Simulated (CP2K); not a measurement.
# AM1 run of CO2 (carbon dioxide)

Aim: the vertical singlet–triplet gap of CO2 (carbon dioxide) at AM1, from 2 runs. 

The calculation is run with CP2K 2026.2.

15 further runs of the same task are left out: 11 that didn't finish, 4 set aside as unsound or not needed.

### Step 1. The molecule

CO2: 3 atoms, total charge 0, spin state singlet. SMILES: `O=C=O`. Geometry: relaxed at PBE0-D4/def2-TZVP.

Bond lengths: O1–C2 1.157 Å, C2–O3 1.157 Å. Angles: O1–C2–O3 180.0°.

### Step 2. The energy at AM1

calc.inp reads:

```
&GLOBAL
  PROJECT calc
  RUN_TYPE ENERGY
  PRINT_LEVEL MEDIUM
&END GLOBAL
&FORCE_EVAL
  METHOD QUICKSTEP
  &DFT
    CHARGE 0
    MULTIPLICITY 1
    &QS
      METHOD AM1
      EPS_DEFAULT 1.0E-10
      &SE
        &COULOMB
          CUTOFF [angstrom] 50
          RC_RANGE [angstrom] 0
        &END COULOMB
        &EXCHANGE
          CUTOFF [angstrom] 50
          RC_RANGE [angstrom] 0
        &END EXCHANGE
      &END SE
    &END QS
    &POISSON
      PERIODIC NONE
      POISSON_SOLVER ANALYTIC
    &END POISSON
    # self-consistent field
    &SCF
      SCF_GUESS ATOMIC
      EPS_SCF 1.0E-06
      MAX_SCF 150
      ADDED_MOS 8
      &DIAGONALIZATION
        ALGORITHM STANDARD
      &END DIAGONALIZATION
      &MIXING
        METHOD DIRECT_P_MIXING
        ALPHA 0.4
      &END MIXING
    &END SCF
    &PRINT
      &MOMENTS
        PERIODIC F
        REFERENCE COM
        MAX_MOMENT 1
      &END MOMENTS
      &MO ON
        ENERGIES T
        OCCUPATION_NUMBERS T
        NDIGITS 6
        &EACH
          QS_SCF 0
        &END EACH
        ADD_LAST NUMERIC
      &END MO
      &HIRSHFELD OFF
      &END HIRSHFELD
    &END PRINT
  &END DFT
  # structure
  &SUBSYS
    &CELL
      ABC [angstrom] 16.7 18.2 16.2
      PERIODIC NONE
    &END CELL
    &COORD
      O      8.721685     8.008125     8.188260
      C      8.350185     9.100075     8.100100
      O      7.978315    10.191875     8.011740
    &END COORD
  &END SUBSYS
&END FORCE_EVAL
```

Run with:

```bash
$ OMP_NUM_THREADS=1 cp2k.psmp -i calc.inp -o calc.out
```

Log:

```text
CP2K| version string:                                       CP2K version 2026.2
[...]
 GLOBAL| Method name                                                        CP2K
[...]
 GLOBAL| Run type                                                         ENERGY
[...]
 *** WARNING in qs_environment.F:2210 :: More added MOs requested than     ***
 *** available. The full set of unoccupied MOs will be used. Use           ***
 *** 'ADDED_MOS -1' to always use all available MOs and to get rid of this ***
[...]
                             - Atoms:                                          3
[...]
                             - Spherical basis functions:                     12
[...]
 Number of electrons:                                                         16
[...]
     1 P_Mix/Diag. 0.40E+00    0.0     0.64241747       -24.3352985047 -2.43E+01
[...]
    14 DIIS/Diag.  0.19E-07    0.0     0.00000002       -28.2568582377 -5.68E-12
  *** SCF run converged in    14 steps ***
  Core-core repulsion energy [eV]:                            681.79494947257149
  Core Hamiltonian energy [eV]:                             -1266.39177831035636
  Two-electron integral energy [eV]:                         -368.62277449859420
  Electronic energy [eV]:                                   -1450.70316555965337
  Total energy [eV]:                                         -768.90821608708177
  Atomic reference energy [eV]:                               765.59077014586899
  Heat of formation [kcal/mol]:                               -76.50212686832602
[...]
 SE_DIPOLE| Moment [Debye]         -0.00050784      -0.00025153      -0.00027864
 SE_DIPOLE| Derivative [a.u.]       0.00000000       0.00000000       0.00000000
 ENERGY| Total FORCE_EVAL ( QS ) energy [hartree]            -28.256858237726910
[...]
```

Wall time 0.3 s (1 thread of Arm Neoverse V1, shared host).

### Step 3. The triplet

run.inp reads:

```
&global
  project_name run
  run_type ENERGY
  print_level MEDIUM
&end global
&force_eval
  method Quickstep
  &dft
    charge 0
    multiplicity 3
    lsd T
    &qs
      method AM1
      eps_default 1.0E-10
      &se
        &coulomb
          cutoff [angstrom] 50
          rc_range [angstrom] 0
        &end coulomb
        &exchange
          cutoff [angstrom] 50
          rc_range [angstrom] 0
        &end exchange
      &end se
    &end qs
    &poisson
      periodic NONE
      poisson_solver ANALYTIC
    &end poisson
    &scf
      scf_guess ATOMIC
      eps_scf 1.0E-06
      max_scf 150
      added_mos 8
      &diagonalization
        algorithm STANDARD
      &end diagonalization
      &mixing
        method DIRECT_P_MIXING
        alpha 0.4
      &end mixing
    &end scf
    &print
      &moments
        periodic F
        reference COM
        max_moment 1
      &end moments
      &mo ON
        energies T
        occupation_numbers T
        ndigits 6
        &each
          qs_scf 0
        &end each
        add_last NUMERIC
      &end mo
      &hirshfeld OFF
      &end hirshfeld
    &end print
  &end dft
  &subsys
    &cell
      abc [angstrom] 16.7 18.2 16.2
      periodic NONE
    &end cell
    &coord
      O      8.721685     8.008125     8.188260
      C      8.350185     9.100075     8.100100
      O      7.978315    10.191875     8.011740
    &end coord
  &end subsys
&end force_eval
```

Run with:

```bash
$ OMP_NUM_THREADS=1 cp2k.psmp -i run.inp -o run.out
```

Log:

```text
CP2K| version string:                                       CP2K version 2026.2
[...]
 GLOBAL| Method name                                                        CP2K
[...]
 GLOBAL| Run type                                                         ENERGY
[...]
 *** WARNING in qs_environment.F:2191 :: More ADDED_MOs requested for beta ***
 *** spin than available.                                                  ***
 *** WARNING in qs_environment.F:2210 :: More added MOs requested than     ***
 *** available. The full set of unoccupied MOs will be used. Use           ***
 *** 'ADDED_MOS -1' to always use all available MOs and to get rid of this ***
[...]
                             - Atoms:                                          3
[...]
                             - Spherical basis functions:                     12
[...]
 Number of electrons:                                                          9
[...]
     1 P_Mix/Diag. 0.40E+00    0.0     0.49999984       -24.3352985047 -2.43E+01
[...]
    19 DIIS/Diag.  0.15E-06    0.0     0.00000055       -28.0358152631  3.09E-13
  *** SCF run converged in    19 steps ***
  Core-core repulsion energy [eV]:                            681.79494947257149
  Core Hamiltonian energy [eV]:                             -1250.59363843320375
  Two-electron integral energy [eV]:                         -388.18928379018450
  Electronic energy [eV]:                                   -1444.68828032829606
  Total energy [eV]:                                         -762.89333085572457
  Atomic reference energy [eV]:                               765.59077014586899
  Heat of formation [kcal/mol]:                                62.20443270246639
[...]
 SE_DIPOLE| Moment [Debye]         -0.00205638      -0.00079054      -0.00110764
 SE_DIPOLE| Derivative [a.u.]       0.00000000       0.00000000       0.00000000
 ENERGY| Total FORCE_EVAL ( QS ) energy [hartree]            -28.035815263100389
[...]
```

Run time: 0.32 s. Hardware: 1 thread of Arm Neoverse V1, shared host.

### Step 4. Summary of results

At AM1:

| quantity | value |
| --- | --- |
| singlet: total energy | -28.25686 Eh |
| singlet: dipole moment | 0.00 D |
| singlet: HOMO energy | -13.32 eV |
| singlet: LUMO energy | 1.17 eV |
| singlet: HOMO–LUMO gap | 14.50 eV |
| singlet: heat of formation | -76.5 kcal/mol |
| triplet: total energy | -28.03582 Eh |
| triplet: dipole moment | 0.00 D |
| triplet: HOMO energy (highest over α and β) | -7.14 eV |
| triplet: LUMO energy (lowest over α and β) | -3.47 eV |
| triplet: heat of formation | 62.2 kcal/mol |
| vertical energy of the triplet above the singlet | 6.015 eV |

At this shape the triplet lies 6.01 eV (580 kJ/mol) above the singlet.
